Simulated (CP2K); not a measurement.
# CH6FN3 (SMILES NC(N)(N)F) at AM1

Aim: the vertical electron affinity of CH6FN3 at AM1, from 2 runs. 

The results are computed with CP2K 2026.2.

4 further runs of the same task are left out: 4 set aside as unsound or not needed.

## (1) The molecule

CH6FN3: 11 atoms, total charge 0, spin state singlet. SMILES: `NC(N)(N)F`. Geometry: relaxed at GFN2-xTB. This is one conformer, not always the lowest.

Bond lengths: N1–C2 1.434 Å, C2–N3 1.412 Å, C2–N4 1.434 Å, C2–F5 1.415 Å, N1–H6 1.012 Å, N1–H7 1.010 Å, N3–H8 1.012 Å, N3–H9 1.012 Å, N4–H10 1.012 Å, N4–H11 1.010 Å. Some angles: N1–C2–N3 108.8°, N1–C2–N4 118.7°, N1–C2–F5 104.3°, N3–C2–N4 108.8°, N3–C2–F5 111.8°, N4–C2–F5 104.3°, C2–N1–H6 111.8°, C2–N1–H7 111.1°, C2–N3–H8 110.4°, C2–N3–H9 110.4°.

## (2) The energy at AM1

Contents of job.inp:

```
&FORCE_EVAL
  METHOD QUICKSTEP
  &DFT
    CHARGE 0
    MULTIPLICITY 1
    &QS
      METHOD AM1
      EPS_DEFAULT 1.0E-10
      &SE
        &COULOMB
          CUTOFF [angstrom] 50
          RC_RANGE [angstrom] 0
        &END COULOMB
        &EXCHANGE
          CUTOFF [angstrom] 50
          RC_RANGE [angstrom] 0
        &END EXCHANGE
      &END SE
    &END QS
    &POISSON
      PERIODIC NONE
      POISSON_SOLVER ANALYTIC
    &END POISSON
    &SCF
      SCF_GUESS ATOMIC
      EPS_SCF 1.0E-06
      MAX_SCF 100
      ADDED_MOS 8
      &DIAGONALIZATION
        ALGORITHM STANDARD
      &END DIAGONALIZATION
      &MIXING
        METHOD DIRECT_P_MIXING
        ALPHA 0.4
      &END MIXING
    &END SCF
    &PRINT
      &MOMENTS
        PERIODIC F
        REFERENCE COM
        MAX_MOMENT 1
      &END MOMENTS
      &MO ON
        ENERGIES T
        OCCUPATION_NUMBERS T
        NDIGITS 6
        &EACH
          QS_SCF 0
        &END EACH
        ADD_LAST NUMERIC
      &END MO
      &HIRSHFELD OFF
      &END HIRSHFELD
    &END PRINT
  &END DFT
  &SUBSYS
    &CELL
      ABC [angstrom] 18.8 19.7 19.9
      PERIODIC NONE
    &END CELL
    &COORD
      N      8.926940    11.037405    10.338400
      C      9.467940     9.760835     9.971670
      N      9.388610     8.895195    11.084890
      N      8.930720     9.088645     8.824670
      F     10.809830    10.039205     9.618320
      H      8.946500    11.689365     9.565160
      H      7.990170    10.943385    10.704540
      H      9.833670     8.010635    10.876220
      H      9.822470     9.320675    11.893910
      H      8.925600     9.682845     8.006090
      H      8.006640     8.727855     9.013830
    &END COORD
  &END SUBSYS
&END FORCE_EVAL

&GLOBAL
  PROJECT_NAME job
  RUN_TYPE ENERGY
  PRINT_LEVEL MEDIUM
&END GLOBAL
```

Started as:

```
OMP_NUM_THREADS=1 cp2k.psmp job.inp > job.out
```

Output:

```text
CP2K| version string:                                       CP2K version 2026.2
[...]
 GLOBAL| Method name                                                        CP2K
[...]
 GLOBAL| Run type                                                         ENERGY
[...]
                             - Atoms:                                         11
[...]
                             - Spherical basis functions:                     26
[...]
 Number of electrons:                                                         32
[...]
     1 P_Mix/Diag. 0.40E+00    0.0     0.81340585       -40.0476137503 -4.00E+01
[...]
    17 DIIS/Diag.  0.12E-06    0.0     0.00000015       -48.3700608048 -6.82E-12
  *** SCF run converged in    17 steps ***
  Core-core repulsion energy [eV]:                           2812.82315475972200
  Core Hamiltonian energy [eV]:                             -2169.46994918681276
  Two-electron integral energy [eV]:                        -3919.13899459686445
  Electronic energy [eV]:                                   -4129.03944648524521
  Total energy [eV]:                                        -1316.21629172552275
  Atomic reference energy [eV]:                              1315.19437550339671
  Heat of formation [kcal/mol]:                               -23.56594978765828
[...]
 SE_DIPOLE| Moment [Debye]          2.15752140      -0.39859762       0.52553138
 SE_DIPOLE| Derivative [a.u.]       0.00000000       0.00000000       0.00000000
 ENERGY| Total FORCE_EVAL ( QS ) energy [hartree]            -48.370060804841955
[...]
```

Wall time 0.28 s (1 thread of Arm Neoverse V1, shared host).

## (3) The doublet anion

Contents of run.inp:

```
&GLOBAL
 PROJECT run
 RUN_TYPE ENERGY
 PRINT_LEVEL MEDIUM
&END GLOBAL

&FORCE_EVAL
 METHOD QS
 &DFT
  CHARGE -1
  MULTIPLICITY 2
  UKS T
  &QS
   METHOD AM1
   EPS_DEFAULT 1.0E-10
   &SE
    &COULOMB
     CUTOFF [angstrom] 50
     RC_RANGE [angstrom] 0
    &END COULOMB
    &EXCHANGE
     CUTOFF [angstrom] 50
     RC_RANGE [angstrom] 0
    &END EXCHANGE
   &END SE
  &END QS
  &POISSON
   PERIODIC NONE
   POISSON_SOLVER ANALYTIC
  &END POISSON
  &SCF
   SCF_GUESS ATOMIC
   EPS_SCF 1.0E-06
   MAX_SCF 40
   &OT ON
    MINIMIZER DIIS
    PRECONDITIONER FULL_ALL
   &END OT
   &OUTER_SCF
    EPS_SCF 1.0E-06
    MAX_SCF 5
   &END OUTER_SCF
  &END SCF
  &PRINT
   &MOMENTS
    PERIODIC F
    REFERENCE COM
    MAX_MOMENT 1
   &END MOMENTS
   &MO_CUBES
    NLUMO 1
    NHOMO -1
    WRITE_CUBE F
   &END MO_CUBES
   &HIRSHFELD OFF
   &END HIRSHFELD
  &END PRINT
 &END DFT
 &SUBSYS
  &CELL
   ABC [angstrom] 18.8 19.7 19.9
   PERIODIC NONE
  &END CELL
  &COORD
   N      8.926940    11.037405    10.338400
   C      9.467940     9.760835     9.971670
   N      9.388610     8.895195    11.084890
   N      8.930720     9.088645     8.824670
   F     10.809830    10.039205     9.618320
   H      8.946500    11.689365     9.565160
   H      7.990170    10.943385    10.704540
   H      9.833670     8.010635    10.876220
   H      9.822470     9.320675    11.893910
   H      8.925600     9.682845     8.006090
   H      8.006640     8.727855     9.013830
  &END COORD
 &END SUBSYS
&END FORCE_EVAL
```

Started as:

```
OMP_NUM_THREADS=1 cp2k.psmp -i run.inp -o run.out
```

Output:

```text
CP2K| version string:                                       CP2K version 2026.2
[...]
 GLOBAL| Method name                                                        CP2K
[...]
 GLOBAL| Run type                                                         ENERGY
[...]
                             - Atoms:                                         11
[...]
                             - Spherical basis functions:                     26
[...]
 Number of electrons:                                                         17
[...]
     1 OT DIIS     0.15E+00    0.0     0.18431144       -41.7284687957 -4.17E+01
[...]
    37 OT DIIS     0.15E+00    0.0     0.00000058       -48.2927725326 -6.01E-09
  *** SCF run converged in    37 steps ***
  Core-core repulsion energy [eV]:                           2812.82315475972200
  Core Hamiltonian energy [eV]:                             -2196.24871320070224
  Two-electron integral energy [eV]:                        -3861.37522488055265
  Electronic energy [eV]:                                   -4126.93632564097788
  Total energy [eV]:                                        -1314.11317088125634
  Atomic reference energy [eV]:                              1315.19437550339671
  Heat of formation [kcal/mol]:                                24.93317288039038
[...]
 SE_DIPOLE| Moment [Debye]          0.30358051      -0.46509676       0.51160606
 SE_DIPOLE| Derivative [a.u.]       0.00000000       0.00000000       0.00000000
 *** WARNING in qs_scf_post_se.F:140 :: Printing of MO cube files not ***
 *** implemented for Semi-Empirical method.                           ***
 ENERGY| Total FORCE_EVAL ( QS ) energy [hartree]            -48.292772532574986
[...]
```

Wall time 1.6 s (1 thread of Arm Neoverse V1, shared host).

## (4) Summary of results

Level: AM1.

| quantity | value |
| --- | --- |
| singlet CH6FN3: total energy | -48.37006 Eh |
| singlet CH6FN3: dipole moment | 2.26 D |
| singlet CH6FN3: HOMO energy | -10.20 eV |
| singlet CH6FN3: LUMO energy | 2.54 eV |
| singlet CH6FN3: HOMO–LUMO gap | 12.74 eV |
| singlet CH6FN3: heat of formation | -23.6 kcal/mol |
| doublet anion: total energy | -48.29277 Eh |
| doublet anion: heat of formation | 24.9 kcal/mol |
| vertical electron affinity (to the doublet anion) | -2.103 eV |

**Reading.** The anion lies 2.10 eV (48 kcal/mol) above the neutral: the electron isn't bound at this level.
